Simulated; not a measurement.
Input for the program: R-CCSD(T)/aug-cc-pVTZ on H2O (SMILES O) with ghost functions.

Input:
```yaml
crystal:
  periodic: [false, false, false]
  atoms:
    - {symbol: O, position_ang: [0.26205478, -0.12402169, 0.40074233]}
    - {symbol: H, position_ang: [-0.65296147, 0.03343400, 0.14498794]}
    - {symbol: H, position_ang: [0.70210854, 0.72734177, 0.30543592]}
basis:
  gaussian:
    orbitals: aug-cc-pVTZ
    ghost_atoms:
      - {symbol: Ge, position_ang: [-0.16707944, -0.04856921, 3.64646870]}
      - {symbol: H, position_ang: [-0.39700569, 0.03525509, 5.16802884]}
      - {symbol: H, position_ang: [-0.59679462, 1.28944940, 3.02323694]}
      - {symbol: H, position_ang: [-1.02017138, -1.18810567, 3.07656467]}
      - {symbol: H, position_ang: [1.32103610, -0.29882426, 3.37808933]}
magnetization: {spin_polarized: false}
correlation: {method: ccsd_t, electrons: outside_noble_gas}
scf: {lower_state_search: off}
```

The head of its log:

```
WARN dft: RAYON_NUM_THREADS=2 ignored (pool sized by the plan → 2); use --threads N
Functional definition: HF
these checks for a lower state are left out or cut short: stability, starts, cluster_reference, orbital_swaps, neighbouring_geometries, increment
integrals: 1.46 GiB planned
1345 factors; integrals over basis functions are off by at most 1.4e-3 eV
mean field: 0.64 GiB planned
mean field evaluation 1: about -2067.8287 eV, gradient 3.4e1 eV
mean field evaluation 2: about -2067.8286 eV, gradient 3.4e1 eV
mean field evaluation 4: about -2069.6974 eV, gradient 1.4e0 eV
mean field evaluation 8: about -2069.7051 eV, gradient 4.5e-5 eV
mean field -2069.70510958 eV, -76.0602598805 hartree, gradient 2.3e-6 eV, S^2 0.000000; 0 other end points of the search recorded, 0 dependent functions left out
1 core orbitals not correlated
reference -2069.70510958 eV, -76.0602598805 hartree; 4, 4 occupied and 238, 238 virtual orbitals, 1345 factors
```

Question: Predict the final total energy.

Answer: -76.3426 hartree (reference determinant -76.0603, T1 diagnostic 0.010).
